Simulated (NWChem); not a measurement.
**C3H5Cl+ (SMILES [CH2+][CH]CCl): levels of theory compared**

Wanted: a comparison of 4 runs (UHF/STO-3G, UHF/3-21G, UB3LYP/6-31G*) of C3H5Cl+. 

The results are computed with NWChem 7.3.0.

## Step 1: Starting point

C3H5Cl+ has 9 atoms, charge +1, and is taken as a doublet. SMILES: `[CH2+][CH]CCl`. Geometry: relaxed at GFN2-xTB. This is one conformer, not always the lowest.

Bond lengths: C1–C2 1.341 Å, C2–C3 1.504 Å, C3–Cl4 1.785 Å, C1–H5 1.083 Å, C1–H6 1.083 Å, C2–H7 1.085 Å, C3–H8 1.090 Å, C3–H9 1.089 Å. Some angles: C1–C2–C3 123.5°, C2–C3–Cl4 94.8°, C1–C2–H7 121.3°, C3–C2–H7 115.2°, C2–C1–H5 120.9°, C2–C1–H6 123.5°, C2–C3–H8 114.0°, C2–C3–H9 113.5°, Cl4–C3–H8 110.5°, Cl4–C3–H9 110.8°.

## Step 2: Energy and forces at UHF/STO-3G (run 1)

The input, input.xyz:

```xyz
9

C     -0.144860     1.262800    -0.536730
C      0.423730     0.061570    -0.360630
C      0.034030    -0.889090     0.737650
Cl    -1.183210    -1.755360    -0.239120
H      0.316850     2.009470    -1.171240
H     -1.057110     1.570370    -0.041010
H      1.209020    -0.292050    -1.019920
H     -0.437200    -0.407810     1.594790
H      0.838740    -1.559890     1.036200
```

The input, input.nw:

```
start input
memory stack 880 mb heap 220 mb global 1100 mb
charge 1
geometry units angstroms noautosym nocenter noautoz
 load format xyz input.xyz
end
basis spherical bse
 * library STO-3G
end
scf
 doublet
 uhf
 thresh 1e-08
 maxiter 80
 print low
end
task scf gradient
```

Run with:

```
$ nwchem input.nw > input.out
```

Log:

```text
[...]
  functions       =    29
[...]
  wavefunction    = UHF
[...]
         Total SCF energy =   -569.372891265495
      One electron energy =  -1069.104733425251
      Two electron energy =    350.927100518247
 Nuclear repulsion energy =    148.804741641509
                       Sz =      0.5000
                 Sz(Sz+1) =      0.7500
                      S^2 =      0.7623
[...]
                         UHF ENERGY GRADIENTS
    atom               coordinates                        gradient
                 x          y          z           x          y          z
   1 C      -0.273746   2.386346  -1.014273    0.037225  -0.083829   0.015272
   2 C       0.800734   0.116350  -0.681492   -0.039686   0.082339  -0.025345
   3 C       0.064307  -1.680136   1.393956   -0.010748  -0.009921  -0.015030
   4 Cl     -2.235943  -3.317149  -0.451871    0.018542   0.014681   0.013271
   5 H       0.598760   3.797348  -2.213323   -0.005519  -0.007309   0.009573
   6 H      -1.997648   2.967569  -0.077498    0.010565  -0.000553  -0.007875
   7 H       2.284717  -0.551894  -1.927369   -0.009544   0.002706   0.012196
   8 H      -0.826188  -0.770649   3.013716    0.001452  -0.000304  -0.001939
   9 H       1.584989  -2.947765   1.958134   -0.002287   0.002191  -0.000122
 Task  times  cpu:        5.7s     wall:        5.7s
[...]
```

Wall time 6.6 s (1 thread of AMD EPYC, shared host); peak memory 0.098 GiB.

## Step 3: Energy and gradient at UHF/3-21G (run 2)

The input, run.py:

```python
from ase import Atoms
from ase.calculators.nwchem import NWChem

molecule = Atoms('CCCClHHHHH', positions=[
    [-0.144860, 1.262800, -0.536730],
    [0.423730, 0.061570, -0.360630],
    [0.034030, -0.889090, 0.737650],
    [-1.183210, -1.755360, -0.239120],
    [0.316850, 2.009470, -1.171240],
    [-1.057110, 1.570370, -0.041010],
    [1.209020, -0.292050, -1.019920],
    [-0.437200, -0.407810, 1.594790],
    [0.838740, -1.559890, 1.036200],
])

calc = NWChem(
    label='c3h5cl',
    theory='scf',
    memory='2200 mb',
    basis='3-21G',
    basispar='spherical bse',
    charge=1,
    scf={'nopen': '1', 'uhf': None, 'thresh': '1e-08', 'maxiter': '80'},
)
molecule.calc = calc

forces = molecule.get_forces()
print("Total energy (eV):", round(molecule.get_potential_energy(), 6))
print("forces (eV/A):")
for s, f in zip(molecule.symbols, forces):
    print(f"{s:2s} {f[0]:10.5f} {f[1]:10.5f} {f[2]:10.5f}")
```

Run with:

```
$ export ASE_NWCHEM_COMMAND="nwchem PREFIX.nwi > PREFIX.nwo"
$ python run.py
```

Log:

```text
Total energy (eV): -15586.744171
forces (eV/A):
C    -1.28236    3.03154   -0.45030
C     1.87140   -2.74316    0.82013
C     1.72886    1.64725    1.31635
Cl   -1.77920   -1.48378   -1.08922
H    -0.12588   -0.29048    0.08567
H     0.23361   -0.25845   -0.06685
H    -0.31913    0.17694    0.07184
H     0.15535   -0.34489   -0.44742
H    -0.48260    0.26498   -0.24019
```

The calculator wrote c3h5cl.nwi:

```
title "c3h5cl"

permanent_dir c3h5cl

scratch_dir c3h5cl

start c3h5cl

geometry units angstrom nocenter noautosym noautoz
  C  -1.4485999999999999e-01 1.2627999999999999e+00 -5.3673000000000004e-01
  C  4.2373000000000000e-01 6.1570000000000000e-02 -3.6063000000000001e-01
  C  3.4029999999999998e-02 -8.8909000000000005e-01 7.3765000000000003e-01
  Cl -1.1832100000000001e+00 -1.7553600000000000e+00 -2.3912000000000000e-01
  H  3.1685000000000002e-01 2.0094699999999999e+00 -1.1712400000000001e+00
  H  -1.0571100000000000e+00 1.5703700000000000e+00 -4.1009999999999998e-02
  H  1.2090200000000000e+00 -2.9204999999999998e-01 -1.0199199999999999e+00
  H  -4.3719999999999998e-01 -4.0781000000000001e-01 1.5947899999999999e+00
  H  8.3874000000000004e-01 -1.5598900000000000e+00 1.0362000000000000e+00
end

charge 1

memory 2200 mb

basis spherical bse noprint
   * library 3-21G
end

scf
  nopen 1
  uhf
  thresh 1e-08
  maxiter 80
end

task scf gradient
```

c3h5cl.nwo, cut to the lines that bear on the results:

```text
[...]
      One electron energy =  -1073.518780007062
[... 1 line left out ...]
 Nuclear repulsion energy =    148.804741641508
[... 42 lines left out ...]
          Final beta eigenvalues
[... 217 lines left out ...]
                     UHF Final Beta Molecular Orbital Analysis
[...]
  wavefunction    =   UHF
                         UHF ENERGY GRADIENTS
    atom               coordinates                        gradient
                 x          y          z           x          y          z
   1 C      -0.273746   2.386346  -1.014273    0.024938  -0.058954   0.008757
   2 C       0.800734   0.116350  -0.681492   -0.036393   0.053346  -0.015949
   3 C       0.064307  -1.680136   1.393956   -0.033621  -0.032034  -0.025599
[... 5 lines of this table left out ...]
   9 H       1.584989  -2.947765   1.958134    0.009385  -0.005153   0.004671
[...]
```

It took 8.1 s on 1 thread of AMD EPYC, shared host; peak memory 0.098 GiB.

Run 3 isn't shown in full; the table further down has it.

## Step 4: Energy and gradient at UB3LYP/6-31G(d) (Cartesian functions) (run 4)

The input, c3h5cl.nw:

```
start c3h5cl
title "C3H5Cl B3LYP"
memory total 2200 mb
charge 1

geometry units angstrom noautosym nocenter noautoz
 C       -0.144860       1.262800      -0.536730
 C        0.423730       0.061570      -0.360630
 C        0.034030      -0.889090       0.737650
 Cl      -1.183210      -1.755360      -0.239120
 H        0.316850       2.009470      -1.171240
 H       -1.057110       1.570370      -0.041010
 H        1.209020      -0.292050      -1.019920
 H       -0.437200      -0.407810       1.594790
 H        0.838740      -1.559890       1.036200
end

basis "ao basis" cartesian
 C library 6-31G*
 Cl library 6-31G*
 H library 6-31G*
end

dft
 xc b3lyp
 mult 2
 grid xfine
 convergence energy 1e-08
 maxiter 100
 mulliken
 print medium
end

task dft gradient
```

Run with:

```
$ nwchem c3h5cl.nw > c3h5cl.out
```

Log:

```text
[...]
          Wavefunction type:  spin polarized.
          No. of atoms     :     9
          No. of electrons :    39
[...]
          Charge           :     1
          Spin multiplicity:     2
[...]
          AO basis - number of functions:    74
[...]
              XC Information
              --------------
                         B3LYP Method XC Potential
                     Hartree-Fock (Exact) Exchange  0.200
                        Slater Exchange Functional  0.800 local
                    Becke 1988 Exchange Functional  0.720 non-local
              Lee-Yang-Parr Correlation Functional  0.810
                  VWN I RPA Correlation Functional  0.190 local
[...]
 d= 0,ls=0.0,diis     1   -577.0129420485 -7.26D+02  1.44D-02  3.67D-01    10.5
[...]
 d= 0,ls=0.0,diis    14   -577.1484307483 -3.36D-09  3.54D-07  8.73D-10   129.6
[...]
         Total DFT energy =     -577.148430748285
      One electron energy =    -1077.477914131063
           Coulomb energy =      397.570046638787
    Exchange-Corr. energy =      -46.045304897517
 Nuclear repulsion energy =      148.804741641508
[...]
      Total Density - Mulliken Population Analysis
     ---------------------------------------------
    Atom       Charge   Shell Charges
 -----------   ------   -------------------------------------------------------
    1 C    6     6.19   1.99  0.74  2.01  0.63  0.81  0.01
    2 C    6     6.05   1.99  0.74  2.00  0.57  0.74  0.01
    3 C    6     6.42   1.99  0.70  2.06  0.71  0.92  0.04
    4 Cl  17    16.74   2.00  1.99  5.97  1.51  3.54  0.50  1.25 -0.01
    5 H    1     0.72   0.51  0.21
    6 H    1     0.73   0.51  0.22
    7 H    1     0.72   0.51  0.21
    8 H    1     0.72   0.51  0.21
    9 H    1     0.71   0.51  0.20
[...]
      <S2> =      0.7561 (Exact =     0.7500)
[...]
  wavefunction    = open shell
                         DFT ENERGY GRADIENTS
    atom               coordinates                        gradient
                 x          y          z           x          y          z
   1 C      -0.273746   2.386346  -1.014273    0.018124  -0.038717   0.006449
   2 C       0.800734   0.116350  -0.681492   -0.018111   0.043550  -0.009802
   3 C       0.064307  -1.680136   1.393956   -0.007700  -0.010137  -0.006901
   4 Cl     -2.235943  -3.317149  -0.451871    0.005677   0.003349   0.006038
   5 H       0.598760   3.797348  -2.213323   -0.002219  -0.001689   0.003961
   6 H      -1.997648   2.967569  -0.077498    0.003667   0.000499  -0.003602
   7 H       2.284717  -0.551894  -1.927369   -0.001788  -0.000164   0.003442
   8 H      -0.826188  -0.770649   3.013716    0.001481   0.002157  -0.000151
   9 H       1.584989  -2.947765   1.958134    0.000868   0.001152   0.000566
[...]
```

It took 2.4 min on 1 thread of AMD EPYC, shared host; peak memory 0.15 GiB.

## Step 5: All runs side by side

| run | level | iteration cap | module | energy (Eh) | ⟨S²⟩ | largest force (eV/Å) | wall time |
| --- | --- | --- | --- | --- | --- | --- | --- |
| 1 | UHF/STO-3G | 80 | scf | -569.372891 | 0.762 | 4.878 | 6.6 s |
| 2 | UHF/3-21G | 80 | scf | -572.802288 | 0.764 | 3.420 | 8.1 s |
| 3 | UB3LYP/6-31G* (spherical functions) | 100 | dft | -577.142784 | 0.756 | 2.492 | 2.1 min |
| 4 | UB3LYP/6-31G* (Cartesian functions) | 100 | dft | -577.148431 | 0.756 | 2.477 | 2.4 min |

## Step 6: Summary of results

| quantity | value |
| --- | --- |
| run 4: total energy | -577.14843 Eh |
| run 4: HOMO energy (highest over α and β) | -14.16 eV |
| run 4: LUMO energy (lowest over α and β) | -11.49 eV |
| run 4: ⟨S²⟩ | 0.756 |
| run 4: largest force on an atom | 2.477 eV/Å |

In words: In run 1 the basis is minimal, so the values are rough. All runs together took 4.8 min, the longest 2.4 min.
